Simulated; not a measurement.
**Cm, dhcp: geometry optimisation**

These are results of DFT, PBEsol, plane waves (420 eV) with PAW, scalar-relativistic, not measurements. The PAW files were generated under PBE, with cores re-solved for the functional.

k-point mesh 10×10×3, Fermi-Dirac smearing 0.05 eV, starting moments 7.00 ×2, -7.00 ×2 μB. The volume is held at 106.0 % of the element's usual volume; shape and atoms relax.

Starting structure:

```yaml
crystal:
  lattice:
    - [3.5561502319, 0.0, 0.0]
    - [-1.778075116, 3.0797164404, 0.0]
    - [0.0, 0.0, 11.6143866573]
  atoms:
    - { symbol: Cm, position: [0.0, 0.0, 0.0], spin: 7.0 }
    - { symbol: Cm, position: [0.0, 0.0, 0.5], spin: 7.0 }
    - { symbol: Cm, position: [0.3333333333, 0.6666666667, 0.25], spin: -7.0 }
    - { symbol: Cm, position: [0.6666666667, 0.3333333333, 0.75], spin: -7.0 }
hamiltonian:
  xc: pbesol
  pseudopotentials:
    kind: paw
    paw:
      Cm: "pseudopotentials/Cm.paw"
basis:
  ecutwfc: 420
  fft_grid_basis: typed
kpoints:
  mp_grid: { grid: [10, 10, 3], shift: [0, 0, 0] }
magnetization:
  spin_polarized: true
scf:
  occupations: { method: fermi_dirac, width: 0.05 }
relax:
  max_steps: 60
  f_tol: 0.01
  cell: { fix: [volume] }
```

Problem. What cell and pressure does it end with?

Solution. P6_3/mmc (spin ignored) with a = 3.593 Å, c = 11.376 Å (c/a = 3.166), at -4.7 GPa.

Problem. How much energy does the relaxation gain?

Solution. 3.9 meV per atom.

Path of the relaxation (the plane waves are chosen anew near the end, which can shift the energy a little):

```json
{"step": "0", "E − E(final) (meV/atom)": "3.90", "V (Å³/atom)": "31.800", "P (GPa)": "-4.65", "max force (eV/Å)": "0.000"}
{"step": "1", "E − E(final) (meV/atom)": "0.10", "V (Å³/atom)": "31.800", "P (GPa)": "-4.72", "max force (eV/Å)": "0.000"}
{"step": "2", "E − E(final) (meV/atom)": "-0.02", "V (Å³/atom)": "31.800", "P (GPa)": "-4.73", "max force (eV/Å)": "0.000"}
{"step": "3", "E − E(final) (meV/atom)": "0.00", "V (Å³/atom)": "31.800", "P (GPa)": "-4.73", "max force (eV/Å)": "0.000"}
```

Problem. Which magnetic state does it end in?

Solution. ferrimagnetic, largest moment 6.97 μB in the atomic sphere; moments 6.97 ×2, -6.94 ×2 μB.

The f occupation was not exhaustively searched.

The PBEsol relaxation behind this (4 atoms in its input) took 21 s of wall time on 4 threads (processor not recorded). The program was a development build.
